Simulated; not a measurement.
Run this with the Python package of the program (0.2.0) and show what comes out.

The script reads `c3h2clf.xyz`:
```text
7

C    -0.88540    0.14630    1.47990
C    -0.27350    0.01240    0.48100
C     0.50550   -0.20360   -0.73160
F    -0.00050   -1.12890   -1.49510
Cl    0.67500    1.30100   -1.64340
H    -1.52960    0.36520    2.33660
H     1.56970   -0.56030   -0.47320
```

Script `c3h2clf.py`:
```python
'''One geometry of C3H2ClF, method by method.'''

from pathlib import Path

import dft as az
import numpy as np

molecule = az.Crystal.molecule_from_extxyz('c3h2clf.xyz')

calculation = molecule.calculation().basis(gaussian='cc-pVDZ')

print('functional    E (Ha)        dipole (D)   HOMO (eV)  LUMO (eV)')
for name in ['blyp', 'revpbe', 'r2scan0', 'pbe0']:
    rep = calculation.functional(name).forces().orbitals().run(threads=1, backend='cpu', runs_dir='runs').report
    lines = Path(rep['orbitals_path']).read_text().splitlines()
    field_of = lambda key: [line.split('=')[1].strip() for line in lines if line.startswith(key)]
    orbitals = [(27.211386 * float(e), s, float(n)) for e, s, n in zip(field_of('Ene='), field_of('Spin='), field_of('Occup='))]
    homo = max(e for e, _, n in orbitals if n > 0.5)
    lumo = min(e for e, _, n in orbitals if n < 0.5)
    dipole = 4.803205 * np.linalg.norm(rep['charge_distribution']['dipole_moment_e_ang'])
    print(f'{name:10s} {rep["free_energy_ev"] / 27.211386246:14.6f} {dipole:9.3f} {homo:11.3f} {lumo:10.3f}')
```

Running `python c3h2clf.py` prints:
```text
functional    E (Ha)        dipole (D)   HOMO (eV)  LUMO (eV)
blyp          -675.417570     1.601      -6.913     -0.856
revpbe        -675.331482     1.627      -7.086     -0.969
r2scan0       -675.309609     1.864      -8.746      0.047
pbe0          -675.095602     1.786      -8.517     -0.037
```

Total energies depend on the basis set; only differences at equal settings carry meaning. The geometry is a force-field or estimated start, not a minimum of this method, and the basis set is short of its limit. A lower total doesn't mark the better method: functionals have no common bound, and MP2 and coupled cluster aren't variational. Levels such as HOMO and LUMO are orbital energies: with these approximate functionals they aren't the ionisation energy and electron affinity, and their gap isn't the fundamental gap. For Al to Cl the sets with a tight d function, cc-pV(X+d)Z, are usual. Run time: 16 s on 1 thread of Arm Neoverse V1, on a shared host, peak memory 0.24 GiB.
